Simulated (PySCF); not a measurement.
Several molecules and their computed UV-vis stick spectra, shuffled. Method used: TDDFT CAM-B3LYP/def2-SVPD, vertical, gas phase, core orbitals frozen in the response (PySCF 2.14.0, density-fitted response routines). Geometries: GFN2-xTB; one conformer of each isolated species. Triplets are in the Tamm–Dancoff approximation.

A. `C[Si](F)([SiH3])[SiH3]` (CH9FSi3)
B. `C#CC` (C3H4)
C. `C=C(C=O)[SiH2]SC` (C4H8OSSi)
D. `C=C[SiH2]OC(C)=S` (C4H8OSSi)
E. `Cc1nn[nH]c1C` (C4H7N3)

Lowest singlet levels (six at most, fewer where fewer were computed) with oscillator strengths:

1. 6.72 eV (f 0.000); 6.98 eV (f 0.002 summed over 2 states); 7.41 eV (f 0.040 summed over 2 states); 8.47 eV (f 0.052 summed over 2 states) [of 8 roots; the last level is left out, as the window may have cut its degenerate partner]; T1 5.54 eV
2. 5.71 eV (f 0.009); 6.32 eV (f 0.149); 6.44 eV (f 0.001); 7.24 eV (f 0.000); 7.33 eV (f 0.014); 7.36 eV (f 0.010); T1 4.32 eV
3. 3.38 eV (f 0.000); 5.59 eV (f 0.152); 6.17 eV (f 0.150); 6.29 eV (f 0.001); 6.41 eV (f 0.000); 6.67 eV (f 0.016); T1 3.02 eV
4. 6.11 eV (f 0.094); 6.63 eV (f 0.012); 6.64 eV (f 0.135); 7.40 eV (f 0.082); 7.61 eV (f 0.024); 7.91 eV (f 0.058); T1 5.27 eV
5. 3.82 eV (f 0.002); 4.44 eV (f 0.018); 5.68 eV (f 0.008); 5.90 eV (f 0.019); 5.96 eV (f 0.092); 6.18 eV (f 0.131); T1 3.33 eV

Question: Match each spectrum to its molecule.

Answer: 1 = B, 2 = E, 3 = D, 4 = A, 5 = C.
- A: S1 at 6.11 eV, HOMO→LUMO (82%), HOMO→LUMO+1 (13%); Löwdin shares by element: HOMO silicon 69%, fluorine 9% (atoms not listed hold the other 22%); LUMO silicon 70%, hydrogen 7% or more (atoms not listed hold the other 23%); HOMO -9.32 and LUMO 0.11 eV; point group Cs.
- B: S1 at 6.72 eV, HOMO-1/HOMO→LUMO+3 (≥47%), HOMO-1/HOMO→LUMO+2 (≥35%); Löwdin shares by element: HOMO (one of a set within 0.03 eV) carbon 90%, hydrogen 4% or more; LUMO carbon 70%, hydrogen 9% or more (atoms not listed hold the other 21%); HOMO -9.13 and LUMO 1.38 eV; point group C3v, 1 of its 7 listed states under f = 0.0005.
- C: S1 at 3.82 eV, HOMO-1→LUMO (77%), HOMO→LUMO (15%); Löwdin shares by element: HOMO sulfur 69%, carbon 10% or more, silicon 7%; LUMO carbon 66% or more, oxygen 21%; HOMO -7.99 and LUMO -1.07 eV.
- D: S1 at 3.38 eV, HOMO→LUMO (95%); S1 has the pattern of n→π* at C=S; HOMO -7.96 and LUMO -0.40 eV.
- E: S1 at 5.71 eV, HOMO-1→LUMO+1 (92%); Löwdin shares by element: HOMO carbon 49% or more, nitrogen 28% or more (atoms not listed hold the other 23%); LUMO carbon 38% or more, hydrogen 23% or more (atoms not listed hold the other 40%); HOMO -8.26 and LUMO 0.99 eV; point group Cs, 1 of its 6 listed states under f = 0.0005.

A slash joins orbitals within 0.01 eV of each other, whose weights are summed (≥ marks a lower bound).

Time and hardware: 5 timed runs behind this (TDDFT CAM-B3LYP/def2-SVPD; inputs of 7 to 15 atoms) took 4.2 s to 2.4 min of wall time each (median 62 s), on one thread of various Arm Neoverse and Intel Xeon processors (where recorded). Some hosts were shared with other jobs.
